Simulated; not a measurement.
The input, for the program:

```yaml
crystal:
  periodic: [false, false, false]
  atoms:
    - {symbol: Al, position_ang: [0.000000, -0.197784, 1.166748]}
    - {symbol: N, position_ang: [0.000000, 0.203188, -2.437227]}
    - {symbol: H, position_ang: [0.000000, 2.470919, 2.635952]}
basis:
  gaussian: {orbitals: 6-31G}
total_charge: 1
magnetization: {spin_polarized: false, initial_magnetization: 4}
correlation: {method: fic_mrcisd_q_relaxed, electrons: outside_noble_gas, active_space: {window: {electrons: 6, orbitals: 6}}}
```

```sh
$ dft run in.yaml --threads 1 --pin off --events-out ev --progress --plain --max-ram 2393MiB
```

Q: One thing in this input was set wrong on purpose, beside settings that are merely unusual. What is the gravest fault, and what does the program do?

A: Coordinates in the wrong unit (values in bohr typed as Å, so distances are 1.89 times too long). How the run ends: converged.
```
302 factors; integrals over basis functions are off by at most 2.8e-4 eV
mean field evaluation 1: about -8057.9370 eV, gradient 3.0e1 eV
mean field evaluation 2: about -8057.9726 eV, gradient 2.9e1 eV
mean field evaluation 4: about -8063.0179 eV, gradient 2.1e1 eV
mean field evaluation 8: about -8069.0617 eV, gradient 1.4e0 eV
mean field evaluation 16: about -8069.0856 eV, gradient 7.2e-7 eV
mean field evaluation 32: about -8060.1393 eV, gradient 1.2e1 eV
mean field evaluation 64: about -8060.0436 eV, gradient 8.5e-1 eV
mean field -8069.08557349 eV, -296.5334254030 hartree, gradient 3.0e-6 eV, S^2 6.000000; 2 other end points of the search recorded, 0 dependent functions left out
reference -8069.08557349 eV, -296.5334254030 hartree; 12, 8 occupied and 12, 16 virtual orbitals, 302 factors
state -8069.47187804 eV, -296.5476218336 hartree
contracted CI cycle   1: correlation 0.00000000 eV, 0.0000000000 hartree, residual 8.80e0 eV
contracted CI cycle   2: correlation -1.49035148 eV, -0.0547694067 hartree, residual 1.87e0 eV
contracted CI cycle   3: correlation -1.59695419 eV, -0.0586869840 hartree, residual 6.74e-1 eV
contracted CI cycle   4: correlation -1.60840457 eV, -0.0591077776 hartree, residual 2.65e-1 eV
contracted CI cycle   5: correlation -1.60984984 eV, -0.0591608904 hartree, residual 7.49e-2 eV
contracted CI cycle   6: correlation -1.60997383 eV, -0.0591654470 hartree, residual 2.65e-2 eV
contracted CI cycle   7: correlation -1.60999199 eV, -0.0591661145 hartree, residual 6.73e-3 eV
contracted CI cycle   8: correlation -1.60999313 eV, -0.0591661563 hartree, residual 2.22e-3 eV
contracted CI cycle   9: correlation -1.60999325 eV, -0.0591661608 hartree, residual 6.57e-4 eV
state -8069.47187804 eV, -296.5476218336 hartree; corrected -8071.16884809 eV, -296.6099843326 hartree
Total energy: -8071.16884809 eV, -296.6099843326 hartree
```

Time and hardware: the run behind this (3 atoms in its input) needed 0.81 s (wall time) on one thread of Arm Neoverse V2. The host was shared, and the program was a development build.
